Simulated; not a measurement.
A nudged elastic band was laid between two geometries of C2HN (4 atoms, charge 0, multiplicity 1).

Level of theory: RKS PBE0-D4/def2-SVP.

```yaml
movable_images: 7
climbing_image: yes
spring: 5.0 eV/Å²
optimiser: quadratic models (default)
start_path: through a guess of the saddle point
force_threshold: 0.03 eV/Å
iteration_limit: 60
end_points: relaxed
```

Image 0:

```xyz
4
Properties=species:S:1:pos:R:3
C -0.297 -0.527 0.920
C 1.041 -0.124 0.337
N -0.133 0.117 -0.225
H -0.611 0.535 -1.032
```

Image 8:

```xyz
4
Properties=species:S:1:pos:R:3
C -0.203 -0.567 1.003
C -0.186 0.111 -0.220
N 0.949 -0.136 0.344
H -0.560 0.591 -1.126
```

(1) Which bonds break or form, and what moves?

(2) Give the energies along the band, and the barrier.

(3) What is the geometry of the highest image?

The band took 33 iterations and roughly 100 core-seconds.

## Answers

(1) Bonds broken: N3–H4. Bonds formed: C2–H4.

(2) It converged. The highest image is number 1 of 0 to 8, 33.3 kcal/mol above the first end and 65.9 kcal/mol above the last; the last end lies 32.6 kcal/mol below the first. The profile has 3 maxima (images 1, 4, 7) with wells between them (images 3, 5): this band takes more than one step, which may be the mechanism or a detour left from its start path. Neighbouring images differ by up to 2.0 eV, so the band resolves the path poorly. A vibrational analysis at the climbing image gives one clearly imaginary mode, 865i cm⁻¹: a first-order saddle point. The orbitals stay closed-shell, which can raise the energy where a bond breaks towards radicals; this wasn't checked here.

```
image  path coordinate (Å)  energy (kcal/mol)  N3–H4 (Å)  C2–H4 (Å)
    0                 0.00                0.0       1.03       2.24
    1                 0.82               33.3       1.08       1.50
    2                 1.42                1.0       1.66       1.10
    3                 2.02              -26.6       2.21       1.12
    4                 2.62               19.2       1.99       1.11
    5                 3.22              -10.6       1.97       1.11
    6                 3.82               -3.6       1.98       1.10
    7                 4.42                9.1       1.98       1.13
    8                 5.02              -32.6       2.23       1.09
```

(3) 
```xyz
4
Properties=species:S:1:pos:R:3
C -0.115 -0.548 0.974
C 0.855 0.006 0.098
N -0.631 0.029 -0.133
H -0.109 0.513 -0.939
```

The run took 98 s on 1 CPU thread of a shared host.
